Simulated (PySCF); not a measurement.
# CCSDT(Q)/STO-3G run of [CF3]− (SMILES F[C-](F)F)

Aim: the energy change on altering one bond length of [CF3]− at CCSDT(Q)/STO-3G, from 2 runs. Input form: a Python script.

The results are computed with PySCF 2.14.0.

19 further runs of the same task are left out: 7 that didn't finish, 12 set aside as unsound or not needed.

### 1 The structure to begin with

[CF3]− has 4 atoms, charge -1, and is taken as a singlet. As SMILES, `F[C-](F)F`. Geometry: relaxed at PBE0-D4/def2-TZVPD.

Bond lengths: F1–C2 1.420 Å, C2–F3 1.420 Å, C2–F4 1.420 Å. Angles: F1–C2–F3 100.0°, F1–C2–F4 100.0°, F3–C2–F4 100.0°.

### 2 A single-point energy at CCSDT(Q)/STO-3G

Contents of mol.xyz:

```xyz
4
CF3
F     -1.222100     0.038800     0.331900
C     -0.066700    -0.100500    -0.481500
F      0.670200    -1.034400     0.293700
F      0.618700     1.096100    -0.144200
```

Contents of run.py:

```python
from pyscf import gto, scf, cc

molecule = gto.M(
    atom='mol.xyz',
    basis='sto-3g',
    charge=-1,
    max_memory=1860,
    verbose=4,
)

hf = scf.RHF(molecule)
hf.conv_tol = 1e-10
hf.kernel()
if not hf.converged:
    hf = hf.newton().run(hf.mo_coeff, hf.mo_occ)

mycc = cc.CCSDT(hf, frozen=4)
mycc.kernel()
e_bracket, e_q = mycc.ccsdt_q()
energy = mycc.e_tot + e_q
print('E(%s) = %.9f' % ('CCSDT(Q)', energy))
```

Started as:

```
$ OMP_NUM_THREADS=1 python run.py
```

The program printed:

```text
PySCF version 2.14.0

[INPUT] num. atoms = 4
[INPUT] num. electrons = 34
[INPUT] charge = -1
[INPUT] spin (= nelec alpha-beta = 2S) = 0
[INPUT] symmetry False subgroup None
[INPUT] Mole.unit = angstrom
[INPUT] Symbol           X                Y                Z      unit          X                Y                Z       unit  Magmom
[INPUT]  1 F     -1.222100000000   0.038800000000   0.331900000000 AA   -2.309434296831   0.073321373633   0.627200100743 Bohr   0.0
[INPUT]  2 C     -0.066700000000  -0.100500000000  -0.481500000000 AA   -0.126044732508  -0.189917475519  -0.909903128978 Bohr   0.0
[INPUT]  3 F      0.670200000000  -1.034400000000   0.293700000000 AA    1.266494448684  -1.954732703250   0.555012562785 Bohr   0.0
[INPUT]  4 F      0.618700000000   1.096100000000  -0.144200000000 AA    1.169173553268   2.071328805136  -0.272498507162 Bohr   0.0

nuclear repulsion = 119.483227654824
number of shells = 12
number of NR pGTOs = 60
number of NR cGTOs = 20
basis = sto-3g
ecp = {}

******** <class 'pyscf.scf.hf.RHF'> ********
method = RHF
initial guess = minao
damping factor = 0
level_shift factor = 0
DIIS = <class 'pyscf.scf.diis.CDIIS'>
diis_start_cycle = 1
diis_space = 8
diis_damp = 0
SCF conv_tol = 1e-10
SCF conv_tol_grad = None
SCF max_cycles = 50
direct_scf = True
direct_scf_tol = 1e-13
Set gradient conv threshold to 1e-05
Initial guess from minao.
init E= -331.315732466754
  HOMO = -0.195686456659232  LUMO = 0.350048283004336  gap/eV = 14.85020
cycle= 1 E= -331.194660150313  delta_E= 0.121  |g|= 0.514  |ddm|= 2.51
  HOMO = 0.0577903347839069  LUMO = 0.840894948799844  gap/eV = 21.30936
cycle= 2 E= -331.307623431079  delta_E= -0.113  |g|= 0.128  |ddm|= 0.914
  HOMO = 0.101089521850618  LUMO = 0.926551743492813  gap/eV = 22.46197
cycle= 3 E= -331.314878521259  delta_E= -0.00726  |g|= 0.0408  |ddm|= 0.197
  HOMO = 0.0983054446504323  LUMO = 0.935477615243294  gap/eV = 22.78062
cycle= 4 E= -331.316344792361  delta_E= -0.00147  |g|= 0.00249  |ddm|= 0.163
  HOMO = 0.0995021438168175  LUMO = 0.93503717587698  gap/eV = 22.73607
cycle= 5 E= -331.316349294956  delta_E= -4.5e-06  |g|= 0.000583  |ddm|= 0.00739
  HOMO = 0.0991998593950546  LUMO = 0.935130654105206  gap/eV = 22.74684
cycle= 6 E= -331.316349569708  delta_E= -2.75e-07  |g|= 0.000103  |ddm|= 0.00186
  HOMO = 0.0992689134572324  LUMO = 0.935098826372817  gap/eV = 22.74409
cycle= 7 E= -331.316349577654  delta_E= -7.95e-09  |g|= 1.76e-05  |ddm|= 0.000309
  HOMO = 0.0992621534334858  LUMO = 0.935104405556958  gap/eV = 22.74443
cycle= 8 E= -331.316349577856  delta_E= -2.03e-10  |g|= 3.24e-06  |ddm|= 4.07e-05
  HOMO = 0.0992621119016526  LUMO = 0.935104867352899  gap/eV = 22.74444
cycle= 9 E= -331.316349577863  delta_E= -6.82e-12  |g|= 1.62e-07  |ddm|= 8.73e-06
  HOMO = 0.0992620907919899  LUMO = 0.935104895392586  gap/eV = 22.74444
Extra cycle  E= -331.316349577863  delta_E= -5.12e-13  |g|= 4.74e-08  |ddm|= 2.67e-07
converged SCF energy = -331.316349577863

******** <class 'pyscf.cc.rccsdt.RCCSDT'> ********
RCCSDT nocc = 13, nmo = 16
Allocating only the i<=j<=k part of the T3 amplitude in memory
frozen orbitals 4
max_cycle = 50
conv_tol = 1e-07
conv_tol_normt = 1e-06
diis with the T3 amplitude
diis_space = 6
diis_start_cycle = 0
diis_start_energy_diff = 1e+09
einsum_backend: numpy
_make_eris_incore_RCCSDT
blksize  8    blksize_oovv  4    blksize_oooo  4    blksize_vvvv  1

WARN: A large `blksize` is being used, which may cause large memory consumption
      for storing contraction intermediates. If memory is sufficient, consider using
      `pyscf.cc.rccsdt_highm.RCCSDT` instead.

Approximate memory usage estimate
    T3 memory                96.0 KB
    R3 memory                96.0 KB
    Symmetrized T3 memory    38.4 KB
    ERIs memory               512 KB
    T1-ERIs memory            512 KB
    Intermediates memory      512 KB
    Block workspace          57.4 KB
    T3 einsum buffer         57.4 KB
Init t2, MP2 energy = -331.390949305368  E_corr(MP2) -0.074599727504
Init E_corr(RCCSDT) = -0.074599727504347
cycle =  1  E_corr(RCCSDT) = -0.088316170647  dE = -1.371644314258e-02  norm(d tamps) = 5.36451327e-02
cycle =  2  E_corr(RCCSDT) = -0.096756433609  dE = -8.440262962110e-03  norm(d tamps) = 2.37241814e-02
cycle =  3  E_corr(RCCSDT) = -0.098306245842  dE = -1.549812232590e-03  norm(d tamps) = 1.10620250e-02
cycle =  4  E_corr(RCCSDT) = -0.100762674402  dE = -2.456428560711e-03  norm(d tamps) = 6.13986985e-03
cycle =  5  E_corr(RCCSDT) = -0.100805787593  dE = -4.311319110054e-05  norm(d tamps) = 1.45221490e-03
cycle =  6  E_corr(RCCSDT) = -0.100750077037  dE =  5.571055649477e-05  norm(d tamps) = 5.90570589e-04
cycle =  7  E_corr(RCCSDT) = -0.100742229760  dE =  7.847276889253e-06  norm(d tamps) = 1.30434571e-04
cycle =  8  E_corr(RCCSDT) = -0.100740704454  dE =  1.525306165207e-06  norm(d tamps) = 5.72395962e-05
cycle =  9  E_corr(RCCSDT) = -0.100739253744  dE =  1.450709505094e-06  norm(d tamps) = 2.61083504e-05
cycle = 10  E_corr(RCCSDT) = -0.100739657092  dE = -4.033479389237e-07  norm(d tamps) = 6.34609493e-06
cycle = 11  E_corr(RCCSDT) = -0.100739733437  dE = -7.634430464198e-08  norm(d tamps) = 2.73099262e-06
cycle = 12  E_corr(RCCSDT) = -0.100739889003  dE = -1.555668515951e-07  norm(d tamps) = 1.39545400e-06
cycle = 13  E_corr(RCCSDT) = -0.100739939625  dE = -5.062157777680e-08  norm(d tamps) = 6.18904213e-07
RCCSDT converged
E(RCCSDT) = -331.4170895174885   E_corr = -0.1007399396250521
E_corr(same-spin) = -0.0106035043814981
E_corr(oppo-spin) = -0.0901364352435541
_make_eris_incore_RCCSDT
[Q] correction =  2.229142414559e-04    (Q) correction = -3.680965269031e-05
E(CCSDT(Q)) = -331.417126327
```

It took 6.3 s on 1 thread of Intel Xeon Platinum 8488C (Sapphire Rapids), shared host; peak memory 0.11 GiB.

### 3 The distorted shape at the same level

Contents of run.py:

```python
from pyscf import gto, cc

mol = gto.Mole()
mol.atom = '''
F     -2.746082     0.125965     0.934600
C     -0.126045    -0.189917    -0.909903
F      1.266494    -1.954733     0.555013
F      1.169174     2.071329    -0.272499
'''
mol.max_memory = 1860
mol.spin = 0
mol.charge = -1
mol.basis = 'sto-3g'
mol.unit = 'bohr'
mol.verbose = 4
mol.build()

mf = mol.RHF()
mf.conv_tol = 1e-10
mf.kernel()
if not mf.converged:
    mf = mf.newton().run(mf.mo_coeff, mf.mo_occ)

mycc = cc.CCSDT(mf, frozen=4)
mycc.kernel()
e_bracket, e_q = mycc.ccsdt_q()
energy = mycc.e_tot + e_q
print(f'total energy: {energy:.8f} hartree')
```

Started as:

```
$ OMP_NUM_THREADS=1 python run.py
```

The program printed:

```text
PySCF version 2.14.0

[INPUT] num. atoms = 4
[INPUT] num. electrons = 34
[INPUT] charge = -1
[INPUT] spin (= nelec alpha-beta = 2S) = 0
[INPUT] symmetry False subgroup None
[INPUT] Mole.unit = bohr
[INPUT] Symbol           X                Y                Z      unit          X                Y                Z       unit  Magmom
[INPUT]  1 F     -1.453164013718   0.066657807374   0.494569021326 AA   -2.746082000000   0.125965000000   0.934600000000 Bohr   0.0
[INPUT]  2 C     -0.066700141550  -0.100499748366  -0.481499931748 AA   -0.126045000000  -0.189917000000  -0.909903000000 Bohr   0.0
[INPUT]  3 F      0.670199762567  -1.034400157033   0.293700231364 AA    1.266494000000  -1.954733000000   0.555013000000 Bohr   0.0
[INPUT]  4 F      0.618700236400   1.096100103118  -0.144200260798 AA    1.169174000000   2.071329000000  -0.272499000000 Bohr   0.0

nuclear repulsion = 112.443502816715
number of shells = 12
number of NR pGTOs = 60
number of NR cGTOs = 20
basis = sto-3g
ecp = {}

******** <class 'pyscf.scf.hf.RHF'> ********
method = RHF
initial guess = minao
damping factor = 0
level_shift factor = 0
DIIS = <class 'pyscf.scf.diis.CDIIS'>
diis_start_cycle = 1
diis_space = 8
diis_damp = 0
SCF conv_tol = 1e-10
SCF conv_tol_grad = None
SCF max_cycles = 50
direct_scf = True
direct_scf_tol = 1e-13
Set gradient conv threshold to 1e-05
[... 1 set-up line as earlier in the session ...]
init E= -330.921740083309
  HOMO = -0.241401744885772  LUMO = 0.169318728783495  gap/eV = 11.17627
cycle= 1 E= -331.097033638998  delta_E= -0.175  |g|= 0.567  |ddm|= 2.37
  HOMO = 0.11621840788862  LUMO = 0.65449746365438  gap/eV = 14.64732
cycle= 2 E= -331.255656255983  delta_E= -0.159  |g|= 0.197  |ddm|= 1.18
  HOMO = 0.0830070008355097  LUMO = 0.738198237326321  gap/eV = 17.82866
cycle= 3 E= -331.271268436128  delta_E= -0.0156  |g|= 0.0499  |ddm|= 0.255
  HOMO = 0.073223488985847  LUMO = 0.750502078619852  gap/eV = 18.42969
cycle= 4 E= -331.273932972607  delta_E= -0.00266  |g|= 0.00672  |ddm|= 0.209
  HOMO = 0.0757500404259944  LUMO = 0.746922890413736  gap/eV = 18.26354
cycle= 5 E= -331.273979815808  delta_E= -4.68e-05  |g|= 0.00176  |ddm|= 0.0228
  HOMO = 0.0748730985655558  LUMO = 0.747996162328035  gap/eV = 18.31661
cycle= 6 E= -331.27398333427  delta_E= -3.52e-06  |g|= 0.000528  |ddm|= 0.006
  HOMO = 0.0748917321825667  LUMO = 0.747768019823648  gap/eV = 18.30990
cycle= 7 E= -331.273983669075  delta_E= -3.35e-07  |g|= 0.000156  |ddm|= 0.00194
  HOMO = 0.0749135740861832  LUMO = 0.747750796065821  gap/eV = 18.30883
cycle= 8 E= -331.273983697526  delta_E= -2.85e-08  |g|= 2.53e-05  |ddm|= 0.000646
  HOMO = 0.074909936883381  LUMO = 0.747760101098385  gap/eV = 18.30919
cycle= 9 E= -331.273983698216  delta_E= -6.9e-10  |g|= 5.78e-06  |ddm|= 8.44e-05
  HOMO = 0.074911373098772  LUMO = 0.74775924487521  gap/eV = 18.30912
cycle= 10 E= -331.273983698254  delta_E= -3.78e-11  |g|= 1.26e-06  |ddm|= 1.94e-05
  HOMO = 0.0749114066310693  LUMO = 0.747759198493123  gap/eV = 18.30912
Extra cycle  E= -331.273983698255  delta_E= -1.53e-12  |g|= 6.13e-07  |ddm|= 2.42e-06
converged SCF energy = -331.273983698255

******** <class 'pyscf.cc.rccsdt.RCCSDT'> ********
RCCSDT nocc = 13, nmo = 16
Allocating only the i<=j<=k part of the T3 amplitude in memory
frozen orbitals 4
max_cycle = 50
conv_tol = 1e-07
conv_tol_normt = 1e-06
diis with the T3 amplitude
diis_space = 6
diis_start_cycle = 0
diis_start_energy_diff = 1e+09
einsum_backend: numpy
_make_eris_incore_RCCSDT
blksize  8    blksize_oovv  4    blksize_oooo  4    blksize_vvvv  1

WARN: A large `blksize` is being used, which may cause large memory consumption
      for storing contraction intermediates. If memory is sufficient, consider using
      `pyscf.cc.rccsdt_highm.RCCSDT` instead.

Approximate memory usage estimate
    T3 memory                96.0 KB
    R3 memory                96.0 KB
    Symmetrized T3 memory    38.4 KB
    ERIs memory               512 KB
    T1-ERIs memory            512 KB
    Intermediates memory      512 KB
    Block workspace          57.4 KB
    T3 einsum buffer         57.4 KB
Init t2, MP2 energy = -331.362876541649  E_corr(MP2) -0.088892843394
Init E_corr(RCCSDT) = -0.0888928433938869
cycle =  1  E_corr(RCCSDT) = -0.104823112092  dE = -1.593026869781e-02  norm(d tamps) = 6.86255122e-02
cycle =  2  E_corr(RCCSDT) = -0.116594368755  dE = -1.177125666368e-02  norm(d tamps) = 3.40157941e-02
cycle =  3  E_corr(RCCSDT) = -0.118188646330  dE = -1.594277574415e-03  norm(d tamps) = 1.72496597e-02
cycle =  4  E_corr(RCCSDT) = -0.122202194439  dE = -4.013548109018e-03  norm(d tamps) = 1.01419722e-02
cycle =  5  E_corr(RCCSDT) = -0.122409858242  dE = -2.076638031363e-04  norm(d tamps) = 2.81222217e-03
cycle =  6  E_corr(RCCSDT) = -0.122293409488  dE =  1.164487543993e-04  norm(d tamps) = 1.55260717e-03
cycle =  7  E_corr(RCCSDT) = -0.122273900233  dE =  1.950925435724e-05  norm(d tamps) = 5.29349088e-04
cycle =  8  E_corr(RCCSDT) = -0.122275001651  dE = -1.101418251714e-06  norm(d tamps) = 2.51039547e-04
cycle =  9  E_corr(RCCSDT) = -0.122275682491  dE = -6.808391037894e-07  norm(d tamps) = 1.22452315e-04
cycle = 10  E_corr(RCCSDT) = -0.122276606090  dE = -9.235993421314e-07  norm(d tamps) = 3.85491809e-05
cycle = 11  E_corr(RCCSDT) = -0.122277585491  dE = -9.794009387804e-07  norm(d tamps) = 1.71632102e-05
cycle = 12  E_corr(RCCSDT) = -0.122278728089  dE = -1.142598561682e-06  norm(d tamps) = 9.54412214e-06
cycle = 13  E_corr(RCCSDT) = -0.122279055841  dE = -3.277517382494e-07  norm(d tamps) = 5.02378291e-06
cycle = 14  E_corr(RCCSDT) = -0.122279232546  dE = -1.767044467416e-07  norm(d tamps) = 2.37869638e-06
cycle = 15  E_corr(RCCSDT) = -0.122279330499  dE = -9.795389957490e-08  norm(d tamps) = 1.44624336e-06
cycle = 16  E_corr(RCCSDT) = -0.122279339412  dE = -8.912681079276e-09  norm(d tamps) = 7.58544892e-07
RCCSDT converged
E(RCCSDT) = -331.3962630376674   E_corr = -0.1222793394121576
E_corr(same-spin) = -0.011595137531825
E_corr(oppo-spin) = -0.110684201880333
_make_eris_incore_RCCSDT
[Q] correction =  3.819655169222e-04    (Q) correction = -3.447110611848e-05
total energy: -331.39629751 hartree
```

Wall time 12 s (1 thread of Intel Xeon Platinum 8488C (Sapphire Rapids), shared host); peak memory 0.12 GiB.

### 4 Results

Level: CCSDT(Q)/STO-3G, 4 core orbitals frozen.

```
                                                              quantity          value
                                             first shape: total energy  -331.41713 Eh
                      first shape: HOMO energy (Hartree–Fock orbitals)        2.70 eV
                      first shape: LUMO energy (Hartree–Fock orbitals)       25.45 eV
    first shape: HOMO–LUMO gap (to an unbound level, set by the basis)       22.74 eV
              first shape: correlation energy (4 core orbitals frozen)     -100.8 mEh
                                            first shape: T1 diagnostic          0.008
                                         distorted shape: total energy  -331.39630 Eh
                  distorted shape: HOMO energy (Hartree–Fock orbitals)        2.04 eV
                  distorted shape: LUMO energy (Hartree–Fock orbitals)       20.35 eV
distorted shape: HOMO–LUMO gap (to an unbound level, set by the basis)       18.31 eV
          distorted shape: correlation energy (4 core orbitals frozen)     -122.3 mEh
                                        distorted shape: T1 diagnostic          0.011
     energy change with the F1–C2 bond stretched from 1.420 to 1.704 Å       0.567 eV
```

With the F1–C2 bond stretched from 1.420 to 1.704 Å the energy rises by 0.57 eV (13.1 kcal/mol). The first shape isn't relaxed at this level, so the change isn't measured from a minimum. The minimal basis adds a large error of its own. Mulliken charges (first shape) of the mean-field density run from -0.33 on F3 to -0.02 on C2; they depend strongly on the basis. The HOMO (first shape) lies at positive energy, 2.70 eV: the electron is unbound at this level or held by a compact basis; values depend on the basis. Mulliken charges (distorted shape) of the mean-field density run from -0.38 on F1 to -0.02 on C2; they depend strongly on the basis. The HOMO (distorted shape) lies at positive energy, 2.04 eV: the electron is unbound at this level or held by a compact basis; values depend on the basis.
